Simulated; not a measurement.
Molecular dynamics of C2H9N

Input:

```yaml
crystal:
  periodic: [false, false, false]
  atoms:
    - { symbol: C, position_ang: [-0.299269, -0.512499, -1.89695] }
    - { symbol: "N", position_ang: [0.520596, 0.727773, -1.676437] }
    - { symbol: H, position_ang: [-0.542973, -1.07684, -0.976851] }
    - { symbol: H, position_ang: [0.250894, -1.182636, -2.574407] }
    - { symbol: H, position_ang: [-1.243305, -0.229009, -2.386026] }
    - { symbol: H, position_ang: [1.358361, 0.398796, -1.122965] }
    - { symbol: H, position_ang: [-0.016943, 1.277838, -0.952058] }
    - { symbol: C, position_ang: [-0.005182, 0.119357, 2.316604] }
    - { symbol: H, position_ang: [-0.697377, 0.088975, 1.470366] }
    - { symbol: H, position_ang: [-0.486056, 0.620893, 3.160963] }
    - { symbol: H, position_ang: [0.897469, 0.6683, 2.033602] }
    - { symbol: H, position_ang: [0.263586, -0.900949, 2.604059] }
magnetization:
  spin_polarized: true
basis:
  gaussian: { orbitals: STO-3G }
hamiltonian:
  xc: pbe0
md:
  timestep: 1.0
  n_steps: 373
  ensemble: nve
  temperature: 400.0
  initial_velocities: maxwell_boltzmann
  seed: 652942
```

Run as:

```bash
$ dft run input.yaml --threads 1 --pin off --max-ram 2048MiB --backend cpu --events-out ev --progress --plain --runs-dir out
```

It starts from a relaxed structure.

Output, in part (step lines, the closing report, with atoms numbered from 0):

```
md step     0: t =     0.00 fs  T =   400.0 K  F+E_penalty+E_count = -3660.45609679 eV  E_kin = 0.517040 eV  conserved = -3659.93905679 eV  (21 SCF iters)
md step     1: t =     1.00 fs  T =   347.7 K  F+E_penalty+E_count = -3660.38303693 eV  E_kin = 0.449374 eV  conserved = -3659.93366305 eV  (25 SCF iters)
md step     2: t =     2.00 fs  T =   249.1 K  F+E_penalty+E_count = -3660.24627435 eV  E_kin = 0.322021 eV  conserved = -3659.92425362 eV  (25 SCF iters)
md step     3: t =     3.00 fs  T =   196.8 K  F+E_penalty+E_count = -3660.17957516 eV  E_kin = 0.254347 eV  conserved = -3659.92522798 eV  (24 SCF iters)
md step     4: t =     4.00 fs  T =   187.7 K  F+E_penalty+E_count = -3660.17410361 eV  E_kin = 0.242622 eV  conserved = -3659.93148121 eV  (25 SCF iters)
md step     5: t =     5.00 fs  T =   163.4 K  F+E_penalty+E_count = -3660.14209974 eV  E_kin = 0.211201 eV  conserved = -3659.93089884 eV  (25 SCF iters)
md step     6: t =     6.00 fs  T =   126.7 K  F+E_penalty+E_count = -3660.08850794 eV  E_kin = 0.163763 eV  conserved = -3659.92474523 eV  (25 SCF iters)
md step     7: t =     7.00 fs  T =   138.6 K  F+E_penalty+E_count = -3660.10134067 eV  E_kin = 0.179192 eV  conserved = -3659.92214827 eV  (24 SCF iters)
[... lines left out ...]
md step   370: t =   370.00 fs  T =   241.8 K  F+E_penalty+E_count = -3660.24180991 eV  E_kin = 0.312567 eV  conserved = -3659.92924279 eV  (25 SCF iters)
md step   371: t =   371.00 fs  T =   219.1 K  F+E_penalty+E_count = -3660.21183781 eV  E_kin = 0.283176 eV  conserved = -3659.92866168 eV  (23 SCF iters)
md step   372: t =   372.00 fs  T =   201.1 K  F+E_penalty+E_count = -3660.18791745 eV  E_kin = 0.259972 eV  conserved = -3659.92794590 eV  (25 SCF iters)
md step   373: t =   373.00 fs  T =   194.7 K  F+E_penalty+E_count = -3660.17995451 eV  E_kin = 0.251643 eV  conserved = -3659.92831182 eV  (23 SCF iters)
Total energy: -3660.17997831 eV, -134.5091332440 hartree
Atom 0 at     0.087370    -0.477511    -3.113128 Å, force     0.392289    -0.081646    -0.227051 eV/Å
Atom 1 at     0.064675     0.541284    -2.038182 Å, force    -0.894342     1.174386     0.120566 eV/Å
Atom 2 at    -0.617394    -1.305003    -3.009177 Å, force    -0.781184    -0.211936    -0.110605 eV/Å
Atom 3 at     1.067348    -0.954572    -3.059337 Å, force     0.515448    -0.002525    -0.233910 eV/Å
Atom 4 at    -0.011922     0.004349    -4.096932 Å, force    -0.188038    -0.107535    -0.011367 eV/Å
Atom 5 at     0.284896    -0.003998    -1.182990 Å, force     0.046570    -0.237792     0.828551 eV/Å
Atom 6 at    -0.950851     0.860043    -1.869525 Å, force     0.909289    -0.532509    -0.365686 eV/Å
Atom 7 at     0.098419     0.273119     3.863929 Å, force     0.919074     2.556283     1.141564 eV/Å
Atom 8 at     0.794586     1.090531     3.544279 Å, force    -0.424189    -0.784254    -0.017586 eV/Å
Atom 9 at    -0.909214     0.683631     3.664636 Å, force     0.223726    -0.997069    -0.423393 eV/Å
Atom 10 at     0.202779     0.286324     4.980943 Å, force    -0.023114    -0.830398    -1.030590 eV/Å
Atom 11 at     0.417287    -0.653604     3.365688 Å, force    -0.695529     0.054995     0.329505 eV/Å
Dipole moment:    -0.200576    -0.240894     0.092596 e Å
```

The steps, from the saved trajectory:

```
time (fs)  T (K)  potential energy less start (eV)  conserved less start (meV/atom)
      0.0    400                             0.000                             0.00
     12.0    257                             0.198                             1.10
     24.0    208                             0.258                             0.77
     36.0    175                             0.304                             1.06
     48.0    204                             0.263                             0.75
     60.0    165                             0.315                             0.88
     72.0    148                             0.338                             1.03
     84.0    214                             0.248                             0.58
     96.0    219                             0.245                             0.90
    108.0    280                             0.161                             0.48
    120.0    245                             0.210                             0.86
    132.0    249                             0.204                             0.69
    144.0    213                             0.253                             0.88
    156.0    200                             0.269                             0.86
    168.0    185                             0.288                             0.92
    180.0    158                             0.327                             1.16
    192.0    270                             0.172                             0.28
    204.0    246                             0.210                             0.98
    216.0    294                             0.145                             0.63
    228.0    287                             0.154                             0.73
    240.0    261                             0.190                             0.81
    252.0    256                             0.193                             0.56
    264.0    163                             0.321                             1.25
    276.0    214                             0.247                             0.51
    288.0    168                             0.316                             1.27
    300.0    234                             0.223                             0.65
    312.0    222                             0.240                             0.81
    324.0    237                             0.223                             1.03
    336.0    330                             0.094                             0.27
    348.0    271                             0.177                             0.88
    360.0    229                             0.232                             0.91
    372.0    201                             0.268                             0.93
```

All steps were run. The conserved energy stayed within 1.5 meV per atom of its start (net change 0.9 meV per atom), so the integration is sound. A run of 0.37 ps of so small a system gives no equilibrium averages. Limits of this set-up: minimal basis.

The same pairs are bonded in the first frame and the last. Pairs count as bonded within 1.25 times the sum of covalent radii (0.12 Å more for H–H).

Last frame:

```xyz
12
Properties=species:S:1:pos:R:3
C 0.087 -0.477 -3.113
N 0.065 0.541 -2.038
H -0.617 -1.305 -3.009
H 1.067 -0.955 -3.059
H -0.012 0.004 -4.097
H 0.285 -0.004 -1.183
H -0.951 0.860 -1.869
C 0.098 0.273 3.864
H 0.795 1.091 3.544
H -0.909 0.684 3.665
H 0.203 0.286 4.981
H 0.417 -0.654 3.366
```

The run took 8.8 min on 1 thread of Arm Neoverse V2, with other jobs on the host, peak memory 0.1 GiB.
